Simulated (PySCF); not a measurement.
# C3H4O2 (SMILES C1=COCO1) at 6 levels

We compute a comparison of 6 runs (HF/STO-3G, HF/def2-SVP, B3LYP/6-31G*, PBE0/def2-SVP, M06-2X/def2-SVPD, MP2/def2-SVP) of C3H4O2. The job is set up through a Python script.

Program for the calculation: PySCF 2.14.0.

## 1. Starting point

C3H4O2 has 9 atoms, charge 0, and is taken as a singlet. SMILES: `C1=COCO1`. The coordinates come from a PBE0-D4/def2-TZVP relaxation.

Bond lengths: C1–C2 1.324 Å, C2–O3 1.377 Å, O3–C4 1.414 Å, C1–O5 1.377 Å, C4–O5 1.414 Å, C1–H6 1.076 Å, C2–H7 1.076 Å, C4–H8 1.090 Å, C4–H9 1.103 Å. Some angles: C1–C2–O3 110.2°, C2–C1–O5 110.2°, C2–O3–C4 103.6°, O3–C4–O5 106.9°, C1–O5–C4 103.6°, C1–C2–H7 132.0°, O3–C2–H7 117.8°, C2–C1–H6 132.0°, O5–C1–H6 117.7°, O3–C4–H8 110.0°.

## 2. Energy and gradient at HF/STO-3G (run 1)

File start.xyz:

```xyz
9

C      0.196500     1.125100    -0.040700
C      0.734400     0.232800    -0.857600
O      0.135900    -0.994400    -0.680300
C     -0.567100    -0.847500     0.538200
O     -0.787500     0.537500     0.722200
H      0.359300     2.182100     0.079200
H      1.482600     0.319000    -1.626200
H     -1.521100    -1.372100     0.483200
H      0.055600    -1.229000     1.364900
```

File input.py:

```python
# C1=COCO1
from pyscf import gto, scf

molecule = gto.M(
    atom='start.xyz',
    verbose=4,
    basis='sto-3g',
    charge=0,
    max_memory=1860,
    spin=0,
)

myscf = scf.RHF(molecule)
myscf.conv_tol = 1e-10
myscf.kernel()
if not myscf.converged:
    myscf = myscf.newton().run(myscf.mo_coeff, myscf.mo_occ)

e_final = myscf.e_tot
print(f'total energy: {e_final:.8f} hartree')
grad = myscf.nuc_grad_method().kernel()
myscf.analyze()
```

Launch:

```console
$ OMP_NUM_THREADS=1 python input.py
```

The program printed:

```text
PySCF version 2.14.0

[... 64 lines left out ...]
total energy: -262.18952491 hartree
[... 20 lines left out ...]
MO #1   energy= -20.306138393382   occ= 2
[... 6 lines left out ...]
MO #8   energy= -0.985756631909108 occ= 2
[... 6 lines left out ...]
MO #15  energy= -0.474851501639581 occ= 2
[... 6 lines left out ...]
MO #22  energy= 0.569701700625961  occ= 0
[... 6 lines left out ...]
MO #29  energy= 1.05661954283257   occ= 0
[... 41 lines left out ...]
Dipole moment(X, Y, Z, Debye):  0.71002,  0.34797,  0.08773
```

Wall time 2.5 s (1 thread of Intel Xeon at 2.70GHz, shared host); peak memory 0.12 GiB.

## 3. Energy and gradient at HF/def2-SVP (run 2)

File input.py:

```python
# C1=COCO1
import pyscf.grad
from pyscf import gto, scf

molecule = gto.M(
    atom='''
C    0.196500   1.125100  -0.040700
C    0.734400   0.232800  -0.857600
O    0.135900  -0.994400  -0.680300
C   -0.567100  -0.847500   0.538200
O   -0.787500   0.537500   0.722200
H    0.359300   2.182100   0.079200
H    1.482600   0.319000  -1.626200
H   -1.521100  -1.372100   0.483200
H    0.055600  -1.229000   1.364900
''',
    max_memory=1860,
    verbose=3,
    basis='def2-svp',
)

myscf = scf.RHF(molecule)
myscf.conv_tol = 1e-10
myscf.kernel()
if not myscf.converged:
    myscf = myscf.newton().run(myscf.mo_coeff, myscf.mo_occ)

e_tot = myscf.e_tot
print(f'total energy: {e_tot:.8f} hartree')
grad = myscf.Gradients().kernel()
dip = myscf.dip_moment()
pop, q = myscf.mulliken_pop()
```

Launch:

```console
$ OMP_NUM_THREADS=1 python input.py
```

The program printed:

```text
converged SCF energy = -265.39319254299
total energy: -265.39319254 hartree
[... 8 lines left out ...]
Dipole moment(X, Y, Z, Debye):  0.85763,  0.47833,  0.04247
[... 100 lines left out ...]
charge of    8H =      0.02091
```

Wall time 13 s (1 thread of Intel Xeon at 2.70GHz, shared host); peak memory 0.18 GiB.

Runs 3 to 4 aren't shown in full; the table further down has their settings and results.

## 4. Energy and forces at M06-2X/def2-SVPD (run 5)

File input.py:

```python
from pyscf import gto, dft

mol = gto.M(
    atom='''
C      0.371331     2.126131    -0.076912
C      1.387815     0.439928    -1.620629
O      0.256814    -1.879144    -1.285581
C     -1.071664    -1.601543     1.017051
O     -1.488159     1.015728     1.364760
H      0.678979     4.123571     0.149666
H      2.801708     0.602823    -3.073073
H     -2.874462    -2.592893     0.913116
H      0.105069    -2.322473     2.579287
''',
    verbose=4,
    charge=0,
    max_memory=1860,
    basis='def2-svpd',
    unit='bohr',
)

mf = dft.RKS(mol, xc='m06-2x')
mf.grids.level = 5
mf.conv_tol = 1e-10
mf.kernel()
if not mf.converged:
    mf = mf.newton().run(mf.mo_coeff, mf.mo_occ)

etot = mf.e_tot
print('E = %.10f Eh' % etot)
grad = mf.nuc_grad_method().kernel()
mf.analyze()
```

Launch:

```console
$ OMP_NUM_THREADS=1 python input.py
```

The program printed:

```text
PySCF version 2.14.0

[... 113 lines left out ...]
MO #13  energy= -0.527303198697206 occ= 2
[... 24 lines left out ...]
MO #38  energy= 0.301108947989072  occ= 0
[... 24 lines left out ...]
MO #63  energy= 0.563624562124362  occ= 0
[... 24 lines left out ...]
MO #88  energy= 1.17463669573809   occ= 0
[... 24 lines left out ...]
MO #113 energy= 2.13610279851483   occ= 0
[... 24 lines left out ...]
MO #138 energy= 3.77711689506725   occ= 0
[... 150 lines left out ...]
Dipole moment(X, Y, Z, Debye):  0.61572,  0.28178,  0.09781
```

It took 99 s on 1 thread of Intel Xeon at 2.70GHz, shared host; peak memory 1.6 GiB.

## 5. Energy and forces at MP2/def2-SVP (run 6)

File mol.xyz:

```xyz
9

C      0.196500     1.125100    -0.040700
C      0.734400     0.232800    -0.857600
O      0.135900    -0.994400    -0.680300
C     -0.567100    -0.847500     0.538200
O     -0.787500     0.537500     0.722200
H      0.359300     2.182100     0.079200
H      1.482600     0.319000    -1.626200
H     -1.521100    -1.372100     0.483200
H      0.055600    -1.229000     1.364900
```

File job.py:

```python
# C1=COCO1
import pyscf.grad
from pyscf import gto, scf, mp

molecule = gto.M(
    atom='mol.xyz',
    spin=0,
    basis='def2-svp',
    charge=0,
    verbose=4,
    max_memory=1860,
)

hf = scf.RHF(molecule)
hf.conv_tol = 1e-10
hf.kernel()
if not hf.converged:
    hf = hf.newton().run(hf.mo_coeff, hf.mo_occ)

pt = mp.MP2(hf, frozen=5).run()
etot = pt.e_tot
print('E(%s) = %.9f' % ('MP2', etot))
grad = pt.Gradients().kernel()
dip = hf.dip_moment()
pop, q = hf.mulliken_pop()
```

Launch:

```console
$ OMP_NUM_THREADS=1 python job.py
```

The program printed:

```text
PySCF version 2.14.0

[... 65 lines left out ...]
converged SCF energy = -265.39319254299
[... 17 lines left out ...]
Dipole moment(X, Y, Z, Debye):  0.85763,  0.47833,  0.04247
[... 100 lines left out ...]
charge of    8H =      0.02091
```

Run time: 19 s. Hardware: 1 thread of Intel Xeon at 2.70GHz, shared host; peak memory 0.5 GiB.

## 6. Overview of the runs

| run | level | integration grid | frozen core orbitals | energy (Eh) | dipole moment (D) of the reference | HOMO energy (eV) | LUMO energy (eV) | wall time |
| --- | --- | --- | --- | --- | --- | --- | --- | --- |
| 1 | HF/STO-3G | – | – | -262.189525 | 0.80 | -6.53 | 8.72 | 2.5 s |
| 2 | HF/def2-SVP | – | – | -265.393193 | 0.98 | -8.86 | 5.03 | 13 s |
| 3 | B3LYP/6-31G* (spherical functions) | 5 | – | -267.105461 | 0.75 | -5.34 | 1.07 | 31 s |
| 4 | PBE0/def2-SVP | 5 | – | -266.619245 | 0.69 | -5.82 | 0.96 | 42 s |
| 5 | M06-2X/def2-SVPD | 5 | – | -266.821146 | 0.68 | -7.31 | 0.99 | 99 s |
| 6 | MP2/def2-SVP | – | 5 | -266.145860 | 0.98 | -8.86 | 5.03 | 19 s |

## 7. What came out

| quantity | value |
| --- | --- |
| run 6: total energy | -266.14586 Eh |
| run 6: dipole moment (Hartree–Fock density) | 0.98 D |
| run 6: HOMO energy (Hartree–Fock orbitals) | -8.86 eV |
| run 6: LUMO energy (Hartree–Fock orbitals) | 5.03 eV |
| run 6: HOMO–LUMO gap (Hartree–Fock orbitals) | 13.89 eV |
| run 6: correlation energy (5 core orbitals frozen) | -752.7 mEh |
| run 6: largest force on an atom | 0.938 eV/Å |

In words: Among the runs that give it from their own density at one geometry, the dipole moment runs from 0.68 D (M06-2X/def2-SVPD) to 0.98 D (HF/def2-SVP). Basis or surroundings differ between these two runs. Among the runs that give it from their own density at one geometry, the HOMO–LUMO gap runs from 6.41 eV (B3LYP/6-31G*) to 15.26 eV (HF/STO-3G). Totals of different functionals can't be ranked against each other. All runs together took 3.4 min, the longest 99 s.
